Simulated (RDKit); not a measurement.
Input for RDKit: MMFF94 on C2H2 (SMILES C#C).

```python
from rdkit import Chem
from rdkit.Chem import AllChem, rdDetermineBonds

blocks = [
'''4

C     0.13515830    0.80273764    0.53672187
C     0.22527198   -0.38889827    0.45588255
H     0.05846152    1.86120077    0.60604576
H     0.30894431   -1.44645933    0.38108975
''',
]
mol = None
for b in blocks:
    f = Chem.MolFromXYZBlock(b)
    rdDetermineBonds.DetermineBonds(f, charge=0)
    mol = f if mol is None else Chem.CombineMols(mol, f)
Chem.SanitizeMol(mol)
print(Chem.MolToSmiles(Chem.RemoveHs(mol)))
ff = AllChem.MMFFGetMoleculeForceField(mol, AllChem.MMFFGetMoleculeProperties(mol), nonBondedThresh=100.0, ignoreInterfragInteractions=False)
e = ff.CalcEnergy()
print(f'MMFF94 energy {e:.6f} kcal/mol')
```

It printed:

```
C#C
MMFF94 energy 2.304489 kcal/mol
```

The run finished.

Cost: around 0.020 core-seconds (rough).
